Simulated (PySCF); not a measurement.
# NH+ (SMILES [NH+]) at UBLYP/def2-TZVPPD

Aim: the vertical doublet–quartet gap of NH+ at UBLYP/def2-TZVPPD, from 2 runs. Input form: a Python script.

The results are computed with PySCF 2.14.0.

10 further runs of the same task are left out: 1 that didn't finish, 9 set aside as unsound or not needed. Runs told in other sessions of the task aren't counted.

### 1 Starting point

The species is NH+ (2 atoms), meant as a doublet with charge +1. As SMILES, `[NH+]`. The shape is that of a GFN2-xTB optimisation.

Bond lengths: N1–H2 1.093 Å.

### 2 The energy at UBLYP/def2-TZVPPD

File job.py:

```python
from pyscf import gto, dft

mol = gto.M(
    atom=[
    ('N', (0.000000, 0.000000, 0.000000)),
    ('H', (0.000000, 0.000000, 1.092650)),
],
    charge=1,
    max_memory=1860,
    basis='def2-tzvppd',
    spin=1,
    verbose=3,
)

myscf = dft.UKS(mol)
myscf.xc = 'blyp'
myscf.grids.level = 5
myscf.conv_tol = 1e-10
myscf.kernel()
if not myscf.converged:
    myscf = myscf.newton().run(myscf.mo_coeff, myscf.mo_occ)

energy = myscf.e_tot
print(f'total energy: {energy:.8f} hartree')
```

The run is started by

```console
$ OMP_NUM_THREADS=1 python job.py
```

Log:

```text
WARN: HOMO -0.222460264746957 >= LUMO -0.222460264746958

converged SCF energy = -54.7326309693333  <S^2> = 0.75208585  2S+1 = 2.0020848
total energy: -54.73263097 hartree
```

It took 7.8 s on 1 thread of Arm Neoverse V1, shared host; peak memory 0.27 GiB.

### 3 The quartet at the same level

File run.py:

```python
from pyscf import gto, dft

system = gto.Mole()
system.atom = 'N 0.000000 0.000000 0.000000; H 0.000000 0.000000 1.092650'
system.max_memory = 1860
system.basis = 'def2-tzvppd'
system.charge = 1
system.verbose = 3
system.spin = 3
system.build()

mf = dft.UKS(system, xc='blyp')
mf.grids.level = 5
mf.conv_tol = 1e-10
mf.kernel()
if not mf.converged:
    mf = mf.newton().run(mf.mo_coeff, mf.mo_occ)

e_tot = mf.e_tot
print('E = %.10f Eh' % e_tot)
```

The run is started by

```console
$ OMP_NUM_THREADS=1 python run.py
```

Log:

```text
WARN: HOMO -0.222460264746937 >= LUMO -0.341072732849913

converged SCF energy = -54.7212793684601  <S^2> = 3.7514569  2S+1 = 4.0007284
E = -54.7212793685 Eh
```

It took 3.3 s on 1 thread of Arm Neoverse V1, shared host; peak memory 0.27 GiB.

### 4 Summary of results

Level: UBLYP/def2-TZVPPD.

| quantity | value |
| --- | --- |
| doublet: total energy | -54.73263 Eh |
| doublet: HOMO energy (highest over α and β) | -20.24 eV |
| doublet: LUMO energy (lowest over α and β) | -19.37 eV |
| doublet: ⟨S²⟩ | 0.752 |
| quartet: total energy | -54.72128 Eh |
| quartet: HOMO energy (highest over α and β) | -19.87 eV |
| quartet: LUMO energy (lowest over α and β) | -18.98 eV |
| quartet: ⟨S²⟩ | 3.751 |
| vertical energy of the quartet above the doublet | 0.309 eV |

At this shape the quartet lies 0.31 eV (29.8 kJ/mol) above the doublet.
